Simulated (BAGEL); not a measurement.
# UHF/STO-3G (density fitting with cc-pvqz-jkfit) run of C3H3 (cyclopropenyl radical)

What is the vertical electron affinity of C3H3 (cyclopropenyl radical) at UHF/STO-3G (density fitting with cc-pvqz-jkfit)? 

The calculation is run with BAGEL 1.2.2.

1 further run of the same task is left out (set aside as unsound or not needed).

## 1. The system as given

C3H3 has 6 atoms, charge 0, and is taken as a doublet. SMILES: `[CH]1C=C1`. The coordinates come from a PBE0-D4/def2-TZVP relaxation.

Bond lengths: C1–C2 1.451 Å, C1–C3 1.451 Å, C2–C3 1.307 Å, C1–H4 1.090 Å, C2–H5 1.077 Å, C3–H6 1.077 Å. Angles: C1–C2–C3 63.2°, C2–C1–C3 53.5°, C1–C3–C2 63.2°, C1–C2–H5 148.3°, C3–C2–H5 148.5°, C2–C1–H4 129.6°, C3–C1–H4 129.6°, C1–C3–H6 148.3°, C2–C3–H6 148.5°.

## 2. The energy at UHF/STO-3G (density fitting with cc-pvqz-jkfit)

Contents of input.json:

```json
{ "bagel" : [

{
  "title" : "molecule",
  "basis" : "sto-3g",
  "df_basis" : "cc-pvqz-jkfit",
  "angstrom" : "true",
  "geometry" : [
    { "atom" : "C", "xyz" : [   -0.672510,   -0.511460,   -0.389220 ] },
    { "atom" : "C", "xyz" : [    0.569550,    0.236690,   -0.449260 ] },
    { "atom" : "C", "xyz" : [    0.154530,   -0.120620,    0.737460 ] },
    { "atom" : "H", "xyz" : [   -1.684210,   -0.200530,   -0.649440 ] },
    { "atom" : "H", "xyz" : [    1.315420,    0.727680,   -1.051860 ] },
    { "atom" : "H", "xyz" : [    0.317210,   -0.131770,    1.802310 ] }
  ]
},
{ "title" : "uhf", "nopen" : 1 },
{ "title" : "print", "file" : "orbitals.molden", "orbitals" : "true" }

]}
```

Launch:

```console
$ BAGEL_NUM_THREADS=1 BAGEL input.json > input.out
```

The log of the run:

```text
* using 1 threads per process

  ===============================================================
  ===============================================================

  *** Geometry ***

  { "atom" : "C", "xyz" : [     -1.270860,     -0.966519,     -0.735519 ] },
  { "atom" : "C", "xyz" : [      1.076294,      0.447279,     -0.848978 ] },
  { "atom" : "C", "xyz" : [      0.292019,     -0.227939,      1.393597 ] },
  { "atom" : "H", "xyz" : [     -3.182696,     -0.378947,     -1.227264 ] },
  { "atom" : "H", "xyz" : [      2.485784,      1.375116,     -1.987727 ] },
  { "atom" : "H", "xyz" : [      0.599440,     -0.249009,      3.405872 ] },

  Number of auxiliary basis functions:      471

  Since a DF basis is specified, we compute 2- and 3-index integrals:
    o Being stored without compression. Storage requirement is 0.001 GB

  Number of basis functions:       18
  Number of electrons      :       21

    * METHOD: MOLECULE                             0.10

  *** Open-shell HF ***

  === Nuclear Repulsion ===
    58.2705417905

      * DIIS with orbital gradients will be used.

  === UHF iteration (sto-3g) ===
      0       -113.70740517          0.03189134           0.01
      1       -113.74956524          0.01270328           0.01
      2       -113.75617805          0.00456571           0.01
      3       -113.75775516          0.00251650           0.01
      4       -113.75854024          0.00061164           0.01
      5       -113.75866498          0.00007019           0.01
      6       -113.75868252          0.00002936           0.01
      7       -113.75868654          0.00002069           0.01
      8       -113.75868968          0.00000509           0.01
      9       -113.75868986          0.00000128           0.01
     10       -113.75868987          0.00000070           0.01
     11       -113.75868987          0.00000050           0.01
     12       -113.75868987          0.00000038           0.01
     13       -113.75868987          0.00000039           0.01
     14       -113.75868987          0.00000038           0.01
     15       -113.75868987          0.00000034           0.01
     16       -113.75868987          0.00000029           0.01
     17       -113.75868987          0.00000026           0.01
     18       -113.75868987          0.00000010           0.01
     19       -113.75868987          0.00000005           0.01
     20       -113.75868987          0.00000002           0.01
     21       -113.75868987          0.00000001           0.01
    * SCF iteration converged.

    * S^2 (UHF) is 0.7576

    * Permanent dipole moment:
           (   -0.192149,    -0.264381,    -0.146858) a.u.

    * METHOD: UHF                                  0.15

    * METHOD: PRINT                                0.00

  ===============================================================
```

It took 0.56 s on 1 thread of Intel Xeon 6975P-C (Granite Rapids), shared host; peak memory 0.081 GiB.

## 3. The singlet anion

Contents of calc.json:

```json
{ "bagel": [

{
  "title": "molecule",
  "basis": "sto-3g",
  "df_basis": "cc-pvqz-jkfit",
  "angstrom": true,
  "geometry": [
    { "atom": "C", "xyz": [      -0.672510,      -0.511460,      -0.389220 ] },
    { "atom": "C", "xyz": [       0.569550,       0.236690,      -0.449260 ] },
    { "atom": "C", "xyz": [       0.154530,      -0.120620,       0.737460 ] },
    { "atom": "H", "xyz": [      -1.684210,      -0.200530,      -0.649440 ] },
    { "atom": "H", "xyz": [       1.315420,       0.727680,      -1.051860 ] },
    { "atom": "H", "xyz": [       0.317210,      -0.131770,       1.802310 ] }
  ]
},

{
  "title": "hf",
  "charge": -1
},

{
  "title": "print",
  "file": "orbitals.molden",
  "orbitals": true
}

]}
```

Launch:

```console
$ BAGEL_NUM_THREADS=1 BAGEL calc.json > calc.out
```

The log of the run:

```text
* using 1 threads per process

  ===============================================================
  ===============================================================

  *** Geometry ***

  { "atom" : "C", "xyz" : [     -1.270860,     -0.966519,     -0.735519 ] },
  { "atom" : "C", "xyz" : [      1.076294,      0.447279,     -0.848978 ] },
  { "atom" : "C", "xyz" : [      0.292019,     -0.227939,      1.393597 ] },
  { "atom" : "H", "xyz" : [     -3.182696,     -0.378947,     -1.227264 ] },
  { "atom" : "H", "xyz" : [      2.485784,      1.375116,     -1.987727 ] },
  { "atom" : "H", "xyz" : [      0.599440,     -0.249009,      3.405872 ] },

  Number of auxiliary basis functions:      471

  Since a DF basis is specified, we compute 2- and 3-index integrals:
    o Being stored without compression. Storage requirement is 0.001 GB

  Number of basis functions:       18
  Number of electrons      :       21

    * METHOD: MOLECULE                             0.09

  *** RHF ***

  === Nuclear Repulsion ===
    58.2705417905

      * DIIS with orbital gradients will be used.

  === RHF iteration (sto-3g) ===
      0       -113.39451848          0.02497244           0.00
      1       -113.46687700          0.00452879           0.00
      2       -113.47020865          0.00123037           0.00
      3       -113.47069884          0.00028501           0.00
      4       -113.47074217          0.00007684           0.00
      5       -113.47074534          0.00000704           0.00
      6       -113.47074536          0.00000106           0.00
      7       -113.47074536          0.00000019           0.00
      8       -113.47074536          0.00000010           0.00
      9       -113.47074536          0.00000002           0.00
     10       -113.47074536          0.00000001           0.00
    * SCF iteration converged.

    * Permanent dipole moment:
           (   -0.827164,    -0.944789,    -0.573738) a.u.

    * METHOD: HF                                   0.05

    * METHOD: PRINT                                0.00

  ===============================================================
```

It took 0.48 s on 1 thread of Intel Xeon 6975P-C (Granite Rapids), shared host; peak memory 0.081 GiB.

## 4. Results

Level: UHF/STO-3G (density fitting with cc-pvqz-jkfit).

| quantity | value |
| --- | --- |
| doublet C3H3: total energy | -113.75869 Eh |
| doublet C3H3: dipole moment | 0.91 D |
| doublet C3H3: ⟨S²⟩ | 0.758 |
| singlet anion: total energy | -113.47075 Eh |
| singlet anion: HOMO energy | 6.53 eV |
| singlet anion: LUMO energy | 17.08 eV |
| singlet anion: HOMO–LUMO gap (to an unbound level, set by the basis) | 10.55 eV |
| vertical electron affinity (to the singlet anion) | -7.835 eV |

**Reading.** The anion lies 7.84 eV (756 kJ/mol) above the neutral: the electron isn't bound at this level, and such a value depends on the basis. Without diffuse functions anions come out too high. Hartree–Fock misses the correlation that binds many anions. In a minimal basis such a difference can be off by several eV, whatever the method. The HOMO (singlet anion) lies at positive energy, 6.53 eV: the electron is unbound at this level or held by a compact basis; values depend on the basis.
